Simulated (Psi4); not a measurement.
# r2SCAN/6-311+G(d,p) (sweep point 7) run of [CF3]+ (SMILES F[C+](F)F)

Aim: the vertical ionisation energy of [CF3]+ at r2SCAN/6-311+G** (sweep point 7), from 2 runs. 

The calculation is run with Psi4 1.11.

4 further runs of the same task are left out: 4 set aside as unsound or not needed.

## 1. Starting point

[CF3]+ has 4 atoms, charge +1, and is taken as a singlet. SMILES: `F[C+](F)F`. The coordinates come from a PBE0-D4/def2-TZVP relaxation.

Bond lengths: F1–C2 1.230 Å, C2–F3 1.230 Å, C2–F4 1.230 Å. Angles: F1–C2–F3 120.0°, F1–C2–F4 120.0°, F3–C2–F4 120.0°.

## 2. The energy at r2SCAN/6-311+G(d,p) (sweep point 7)

Contents of calc.dat:

```
memory 1600 MB

molecule system {
  1 1
  F      1.32016267    -0.21656261     1.89993065
  C      0.00000000     0.00000000     0.00000000
  F     -1.15178807    -1.83945941    -0.83034566
  F     -0.16818563     2.05602202    -1.06958499
  units bohr
  symmetry c1
}

set {
  basis                6-311+G**
  puream               true
  scf_type             pk
  dft_radial_points    150
  dft_spherical_points 974
}

e_tot, wfn = energy("r2scan", return_wfn=True)
print_variables()
```

The run is started by

```console
$ psi4 calc.dat calc.out -n 1
```

calc.out:

```text
Psi4 1.11 release

   => Loading Basis Set <=

    Name: 6-311+G**
    Role: ORBITAL
    Keyword: BASIS

         ---------------------------------------------------------
                                   SCF
                              RKS Reference
                        1 Threads,   1525 MiB Core
         ---------------------------------------------------------

  ==> Geometry <==

    Molecular point group: c1
    Full point group: C1

    Geometry (in Bohr), charge = 1, multiplicity = 1:

       Center              X                  Y                   Z               Mass
    ------------   -----------------  -----------------  -----------------  -----------------
         F            1.320110635543    -0.216562610000     1.899930650000    18.998403162730
         C           -0.000052034457     0.000000000000     0.000000000000    12.000000000000
         F           -1.151840104457    -1.839459410000    -0.830345660000    18.998403162730
         F           -0.168237664457     2.056022020000    -1.069584990000    18.998403162730

  Running in c1 symmetry.

  Rotational constants: A =      0.39125  B =      0.39120  C =      0.19561 [cm^-1]
  Rotational constants: A =  11729.33358  B =  11727.96028  C =   5864.32345 [MHz]
  Nuclear repulsion =  130.092792062565593

  Charge       = 1
  Multiplicity = 1
  Electrons    = 32
  Nalpha       = 16
  Nbeta        = 16

  ==> Algorithm <==

  SCF Algorithm Type is PK.
  DIIS enabled.
  MOM disabled.
  Fractional occupation disabled.
  Guess Type is SAD.
  Energy threshold   = 1.00e-06
  Density threshold  = 1.00e-06
  Integral threshold = 1.00e-12

  ==> Primary Basis <==

  Basis Set: 6-311+G**
    Blend: 6-311+G**
    Number of shells: 40
    Number of basis functions: 88
    Number of Cartesian functions: 92
    Spherical Harmonics?: true
    Max angular momentum: 2

  ==> DFT Potential <==

   => LibXC <=

    Version 7.1.2

   => Composite Functional: R2SCAN <=

    r2SCAN Meta-GGA XC Functional  (0.1021/acs.jpclett.0c02405)

    Deriv               =              1
    GGA                 =           TRUE
    Meta                =           TRUE

    Exchange Hybrid     =          FALSE
    MP2 Hybrid          =          FALSE

   => Exchange Functionals <=

    1.0000   XC_MGGA_X_R2SCAN

   => Correlation Functionals <=

    1.0000   XC_MGGA_C_R2SCAN

   => LibXC Density Thresholds  <==

    XC_MGGA_C_R2SCAN:  1.00E-15
    XC_MGGA_X_R2SCAN:  1.00E-11

   => Molecular Quadrature <=

    Radial Scheme          =       TREUTLER
    Pruning Scheme         =           NONE
    Nuclear Scheme         =       TREUTLER

    Blocking Scheme        =         OCTREE
    BS radius alpha        =              1
    Pruning alpha          =              1
    Radial Points          =            150
    Spherical Points       =            974
    Total Points           =         566230
    Total Blocks           =           3993
    Max Points             =            256
    Max Functions          =             88
    Weights Tolerance      =       1.00E-15

  ==> Integral Setup <==

  Using in-core PK algorithm.
   Calculation information:
      Number of atoms:                   4
      Number of AO shells:              40
      Number of primitives:             76
      Number of atomic orbitals:        92
      Number of basis functions:        88

      Integral cutoff                 1.00e-12
      Number of threads:                 1

  Performing in-core PK
  Using 15338972 doubles for integral storage.
  We computed 312444 shell quartets total.
  Whereas there are 336610 unique shell quartets.

  ==> DiskJK: Disk-Based J/K Matrices <==

    J tasked:                  Yes
    K tasked:                   No
    wK tasked:                  No
    Memory [MiB]:              457
    Schwarz Cutoff:          1E-12

  Cached 20.0% of DFT collocation blocks in 0.592 [GiB].

  Minimum eigenvalue in the overlap matrix is 2.3093280869E-03.
  Reciprocal condition number of the overlap matrix is 3.4516949430E-04.
    Using symmetric orthogonalization.

  ==> Pre-Iterations <==

  SCF Guess: Superposition of Atomic Densities via on-the-fly atomic UHF (no occupation information).

   -------------------------
    Irrep   Nso     Nmo
   -------------------------
     A         88      88
   -------------------------
    Total      88      88
   -------------------------

  ==> Iterations <==

                        Total Energy        Delta E     RMS |[F,P]|

   @RKS iter SAD:  -337.66312100681398   -3.37663e+02   0.00000e+00
   @RKS iter   1:  -337.15450303689175    5.08618e-01   4.36650e-03 ADIIS/DIIS
   @RKS iter   2:  -337.07134865507703    8.31544e-02   7.36408e-03 ADIIS/DIIS
   @RKS iter   3:  -337.19420217106824   -1.22854e-01   2.23049e-04 ADIIS/DIIS
   @RKS iter   4:  -337.19433908009205   -1.36909e-04   4.58404e-05 DIIS
   @RKS iter   5:  -337.19434474544960   -5.66536e-06   9.26276e-06 DIIS
   @RKS iter   6:  -337.19434491142647   -1.65977e-07   7.24260e-07 DIIS
  Energy and wave function converged.

  ==> Post-Iterations <==

   Electrons on quadrature grid:
      Ntotal   =   32.0000000145 ; deviation = 1.446e-08

    Orbital Energies [Eh]
    ---------------------

    Doubly Occupied:

       1A    -24.918706     2A    -24.918693     3A    -24.918688
       4A    -10.702757     5A     -1.705680     6A     -1.615309
       7A     -1.615304     8A     -1.019619     9A     -0.951970
      10A     -0.951965    11A     -0.915226    12A     -0.796427
      13A     -0.796420    14A     -0.784985    15A     -0.784981
      16A     -0.740217

    Virtual:

      17A     -0.422875    18A     -0.266019    19A     -0.108420
      20A     -0.104044    21A     -0.104038    22A     -0.100932
      23A     -0.027486    24A     -0.027469    25A      0.048219
      26A      0.050273    27A      0.050282    28A      0.058890
      29A      0.058893    30A      0.101660    31A      0.122644
      32A      0.152723    33A      0.152724    34A      0.163711
      35A      0.196110    36A      0.196119    37A      0.327916
      38A      0.473880    39A      0.473887    40A      0.496264
      41A      0.854714    42A      0.854729    43A      0.919261
      44A      1.058643    45A      1.058649    46A      1.083025
      47A      1.085753    48A      1.085761    49A      1.106887
      50A      1.106907    51A      1.122675    52A      1.345638
      53A      1.431565    54A      1.431595    55A      1.535763
      56A      1.535805    57A      1.552740    58A      2.244767
      59A      2.835591    60A      2.835610    61A      3.314530
      62A      3.355841    63A      3.355842    64A      3.357950
      65A      3.373908    66A      3.373917    67A      3.423944
      68A      3.650239    69A      3.783783    70A      3.783812
      71A      4.026500    72A      4.026601    73A      4.084416
      74A      4.618020    75A      4.618047    76A      5.927866
      77A      5.927875    78A      5.970689    79A      6.018012
      80A      6.040559    81A      6.040577    82A      6.064588
      83A      6.699296    84A      6.699346    85A     23.332906
      86A     66.435677    87A     66.483162    88A     66.483182

    Final Occupation by Irrep:
              A
    DOCC [    16 ]
    NA   [    16 ]
    NB   [    16 ]

  @RKS Final Energy:  -337.19434491142647

   => Energetics <=

    Nuclear Repulsion Energy =            130.0927920625655929
    One-Electron Energy =                -714.8256883095875764
    Two-Electron Energy =                 283.8895742794668990
    DFT Exchange-Correlation Energy =     -36.3510229438714489
    Empirical Dispersion Energy =           0.0000000000000000
    VV10 Nonlocal Energy =                  0.0000000000000000
    Total Energy =                       -337.1943449114264695

Computation Completed

Properties will be evaluated at   0.000000,   0.000000,   0.000000 [a0]

Properties computed using the SCF density matrix

 Multipole Moments:

 ------------------------------------------------------------------------------------
     Multipole            Electronic (a.u.)      Nuclear  (a.u.)        Total (a.u.)
 ------------------------------------------------------------------------------------

 L = 1.  Multiply by 2.5417464519 to convert [e a0] to [Debye]
 Dipole X            :         -0.0000182           -0.0000164           -0.0000346
 Dipole Y            :          0.0000398            0.0000000            0.0000398
 Dipole Z            :          0.0000041            0.0000000            0.0000041
 Magnitude           :                                                    0.0000529

 ------------------------------------------------------------------------------------

	total time  =         79 seconds =       1.32 minutes

  Variable Map:
  ----------------------------------------------------------------------------
  "CURRENT ENERGY"              =>    -337.194344911426
  "CURRENT REFERENCE ENERGY"    =>    -337.194344911426
  "DD SOLVATION ENERGY"         =>       0.000000000000
  "DFT FUNCTIONAL TOTAL ENERGY" =>    -337.194344911426
  "DFT TOTAL ENERGY"            =>    -337.194344911426
  "DFT VV10 ENERGY"             =>       0.000000000000
  "DFT XC ENERGY"               =>     -36.351022943871
  "GRID ELECTRONS ALPHA"        =>      16.000000007231
  "GRID ELECTRONS BETA"         =>      16.000000007231
  "GRID ELECTRONS TOTAL"        =>      32.000000014462
  "NUCLEAR REPULSION ENERGY"    =>     130.092792062566
  "ONE-ELECTRON ENERGY"         =>    -714.825688309588
  "PCM POLARIZATION ENERGY"     =>       0.000000000000
  "PE ENERGY"                   =>       0.000000000000
  "SCF ITERATION ENERGY"        =>    -337.194344911426
  "SCF ITERATIONS"              =>       6.000000000000
  "SCF TOTAL ENERGY"            =>    -337.194344911426
  "TWO-ELECTRON ENERGY"         =>     283.889574279467
  "XC GRID RADIAL POINTS"       =>     150.000000000000
  "XC GRID SPHERICAL POINTS"    =>     974.000000000000
  "XC GRID TOTAL POINTS"        =>  566230.000000000000

  Array Variable Map:
  ----------------------------------------------------------------------------
  "CURRENT DIPOLE"              =>      -0.000034599970 ... 0.000004104572 1 by 3
  "SCF DIPOLE"                  =>      -0.000034599970 ... 0.000004104572 1 by 3
  "SCF TOTAL ENERGIES"          =>    -337.663121006814 ... -337.194344911426 1 by 7

    Psi4 run time: 0:01:19.04
```

Wall time 81 s (1 thread of Intel Xeon Platinum 8259CL at 2.50GHz (Skylake/Cascade Lake), shared host); peak memory 0.97 GiB.

(Part 1 of 2 ends here.)
